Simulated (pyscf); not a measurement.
## 1,1-elimination: `[BH2][NH][NH2]` → `[NH2][NH2]` + `[BH]` [singlet]

Gas phase, singlet surface, charge 0. Bonds broken: N1–B5, B5–H6. Bonds formed: N1–H6. Structures and frequencies: ωB97X-D3(BJ)/def2-SVP in PySCF. MP2 and CC: frozen core, UHF for open shells. ΔMP2 is the change of the MP2 total energy from the triple- to the quadruple-zeta basis.

Transition state (Å):

```xyz
8

N      0.2594     1.2956     0.0650
N     -0.2826    -0.0357     0.1157
H     -0.1698     1.8064     0.8421
H     -0.7200    -0.2577    -0.7795
B      1.2839    -0.4420     0.3628
H      1.2560     0.9999     0.7087
H     -0.9257    -0.2249     0.8842
H      1.6860    -0.6399    -0.7787
```

One imaginary mode, 1185i cm⁻¹; descent along it reached the two sides named, in the forms told below.

```csv
bond,change,reactant side (Å),saddle,product side
N1–B5,breaks,1.521,2.039,2.580
B5–H6,breaks,1.217,1.483,2.386
N1–H6,forms,2.370,1.223,1.028
```

Electronic energies relative to the reactant's lowest minimum found (eV):

```tsv
level	barrier	reaction energy	reverse barrier
ωB97X-D3(BJ)/def2-TZVP	4.77	+5.43	-0.66
PBE/def2-TZVP	4.39	+5.60	-1.22
r²SCAN/def2-TZVP	4.53	+5.70	-1.17
B3LYP-D3(BJ)/def2-TZVP	4.73	+5.47	-0.74
PBE0-D3(BJ)/def2-TZVP	4.59	+5.61	-1.02
M06-2X/def2-TZVP	4.74	+5.45	-0.72
ωB97M-D3(BJ)/def2-TZVP	4.70	+5.35	-0.65
HF/def2-TZVP	5.32	+4.87	0.45
MP2/def2-QZVPP	4.65	+5.48	-0.83
CCSD/def2-TZVPP	4.71	+5.05	-0.34
CCSD(T)/def2-TZVPP	4.57	+5.13	-0.56
CCSD(T)/def2-TZVPP + ΔMP2(QZVPP)	4.58	+5.14	-0.56
```

With CCSD(T)/def2-TZVPP + ΔMP2(QZVPP) energies and thermal terms (ideal gas, 1 atm, RRHO with modes under 100 cm⁻¹ raised to 100, one conformer, R ln 2 for chiral ones without a mode under 150 cm⁻¹), in eV:

| T (K) | ΔH‡ | ΔG‡ | ΔH | ΔG |
|---|---|---|---|---|
| 298 | 4.47 | 4.50 | +5.03 | +4.60 |
| 600 | 4.46 | 4.52 | +5.03 | +4.16 |
| 900 | 4.44 | 4.56 | +5.02 | +3.73 |
| 1200 | 4.42 | 4.61 | +4.99 | +3.30 |

On the reactant side the descent ends in another minimum, of other shape or electronic state, 0.65 eV over the lowest minimum found and 4.12 eV under the saddle at ωB97X-D3(BJ)/def2-TZVP. On the product side the descent ends in an adduct with a B–N contact, 1.24 eV under the separated species and 0.58 eV under the saddle at ωB97X-D3(BJ)/def2-TZVP. At ωB97X-D3(BJ)/def2-TZVP, PBE, r²SCAN, B3LYP-D3(BJ), PBE0-D3(BJ), M06-2X, ωB97M-D3(BJ)/def2-TZVP, MP2, CCSD, CCSD(T), CCSD(T) the saddle lies under the separated products, which points to a path from their complex (located at ωB97X-D3(BJ) alone), and parting the products costs more than the saddle. This saddle turned up in a search for another step; its sides and bond changes are read from the two ends of the descent. The same reactants have a lower exit, to [H₂B–NH]• + NH₂• (no saddle counted: cutting one bond costs +3.57 eV at ωB97M-D3(BJ)/def2-TZVP, against +4.70 eV here). H₂B–NH–NH₂ lies 2.67 eV over its isomer H₂N–BH–NH₂ (electronic energy, ωB97M-D3(BJ)/def2-TZVP). This is the saddle that the search found; another between the same sides may lie lower. The CCSD(T) − MP2 part came from the unnamed code, without density fitting, on the same reference.
